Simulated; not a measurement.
Basis-set extrapolation for `C#CS(C)=O` (PBE0-D4/def2-TZVP geometry, frozen core, the Gaussian-basis code of the program). Multiplicity 1, RHF reference.

|  | def2-TZVPP | def2-QZVPP |
| --- | --- | --- |
| HF | -588.289804 | -588.311004 |
| MP2 correlation | -0.894392 | -0.961322 |
| CCSD(T) correlation | -0.964200 | not run |

Energies in hartree. Use E(X) = E(∞) + A·exp(−7.88·√X) for Hartree–Fock and E(X) = E(∞) + B·X^(−2.97) for correlation, with X = 3 and 4, and add CCSD(T) minus MP2 of the smaller set to the MP2 limit.

Question: What is the CCSD(T) energy at the basis-set limit?

Answer: HF limit: -588.311004 + (-0.021200) × 0.13774 = -588.31392. MP2 limit: -0.961322 + (-0.066930) × 0.74074 = -1.01090. Higher-order term: -0.964200 − (-0.894392) = -0.06981. Total: -589.39463 hartree, 369.2 kJ/mol below CCSD(T)/def2-TZVPP.

Wall times of runs on this molecule (9 atoms): PBE0-D4/def2-TZVPP single point, 3.4 s; PBE0-D4/def2-TZVP vibrational analysis, 2.1 min. They ran on 2 threads (processor not recorded). The program was a development build.
